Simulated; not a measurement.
**fcc Pb**

These are PBE (plane waves, PAW) values and carry that method's errors.

Settings: plane-wave cutoff 500 eV, 16×16×1 k mesh (along the axes of the cell as run), Fermi–Dirac smearing 0.1 eV, scalar-relativistic PAW data made under PBE.

Cell: relaxed at this level.

- surface energy of the (311) face = 0.34 J/m²
- work function of the (311) face = 3.80 eV

The slab of 11 atoms is relaxed and unreconstructed.

Spin–orbit coupling is not included; it can shift volumes and moduli of such heavy elements.

Computed values are for the static lattice.

The program is a code for electronic structure.
